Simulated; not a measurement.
Born–Oppenheimer molecular dynamics of CH9NSi (12 atoms, charge 0, multiplicity 1). It starts from a rough guess of a transition structure, not a stationary point.

The calculation used UKS BHLYP/6-31G.

```json
{
  "ensemble": "NVE (velocity Verlet)",
  "time step": "0.5 fs",
  "steps asked": "150",
  "starting velocities drawn for": "100 K",
  "seed": "418115"
}
```

First frame:

```xyz
12
Properties=species:S:1:pos:R:3
Si -0.767 0.092 0.095
H -0.051 -1.539 -0.501
H -2.058 -0.588 0.154
H -1.179 1.516 -0.017
C 0.373 0.056 1.604
H 0.389 -1.097 -1.261
N 0.398 0.185 -1.675
H 0.042 0.776 2.345
H 0.387 -0.919 2.078
H 1.394 0.305 1.336
H 1.211 0.788 -1.659
H -0.138 0.424 -2.499
```

(1) What does the run give?

(2) What happens to the structure?

(3) How do temperature and energy run in time?

Answers

(1) The run went to its last step.

```
steps done                                               : 150
time covered                                             : 75 fs
mean temperature over the second half                    : 1400 K
spread of the potential energy over the second half      : 22.2 meV per atom
mean potential energy of the second half above the start : -140.2 meV per atom
```

The conserved energy stayed within 0.38 meV per atom of its start (net change 0.0042 meV per atom), so the integration is sound. The system heated up, since it started high on the potential surface and ran downhill. A run of 0.075 ps of so small a system gives no equilibrium averages. The orbitals stay closed-shell, which can raise the energy where a bond breaks towards radicals; this wasn't checked here. Limits of this set-up: no polarisation functions.

(2) The step under study would form Si1–N7, H2–H6 and break Si1–H2, H6–N7. These pairs go: Si1–N7 2.12 → 3.81 Å, H2–H6 0.98 → 3.16 Å, Si1–H2 1.88 → 1.34 Å, H6–N7 1.35 → 0.96 Å. In the last frame they stand as before the step (other bonds may differ from the relaxed reactants and products). It ends as CH6Si + H3N. Pairs count as bonded within 1.25 times the sum of covalent radii (0.12 Å more for H–H). This is one draw of velocities; another would differ in detail.

(3) 
```csv
time (fs),T (K),potential energy less start (eV),conserved less start (meV/atom)
0.0,100,0.000,0.00
6.0,200,-0.129,0.04
12.0,388,-0.373,-0.11
18.0,526,-0.552,-0.16
24.0,642,-0.701,-0.06
30.0,787,-0.887,0.04
36.0,784,-0.885,-0.04
42.0,1150,-1.358,-0.07
48.0,1380,-1.654,0.00
54.0,1289,-1.537,-0.02
60.0,1477,-1.781,-0.10
66.0,1564,-1.892,-0.02
72.0,1638,-1.990,-0.19
```

Run time: 4.3 min on 1 thread of Intel(R) Xeon(R) 6975P-C (Granite Rapids), with other jobs on the host, peak memory 0.15 GiB.
